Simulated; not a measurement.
Job for the program: R-PBE0/def2-TZVPPD on CH5F (a complex), monomers drawn apart or pushed together. Files ending in .json are basis or fitting sets from the Basis Set Exchange.

Input:
```yaml
crystal:
  periodic: [false, false, false]
  atoms:
    - {symbol: F, position_ang: [-0.30930747, -0.02402792, -0.31728572]}
    - {symbol: H, position_ang: [-0.24903741, -0.01129726, 0.60755849]}
    - {symbol: C, position_ang: [-0.01254614, -0.03314966, 3.23382224]}
    - {symbol: H, position_ang: [-0.21581723, 0.98322356, 2.89402934]}
    - {symbol: H, position_ang: [0.06487830, -0.02652708, 4.31948402]}
    - {symbol: H, position_ang: [-0.82740714, -0.69888650, 2.94693743]}
    - {symbol: H, position_ang: [0.93036173, -0.38935359, 2.81787564]}
basis:
  gaussian:
    orbitals: def2-TZVPPD.json
hamiltonian:
  xc: {name: PBE0}
scf: {lower_state_search: off}
```

Task: Predict the final total energy.

Result: -140.8736 hartree.
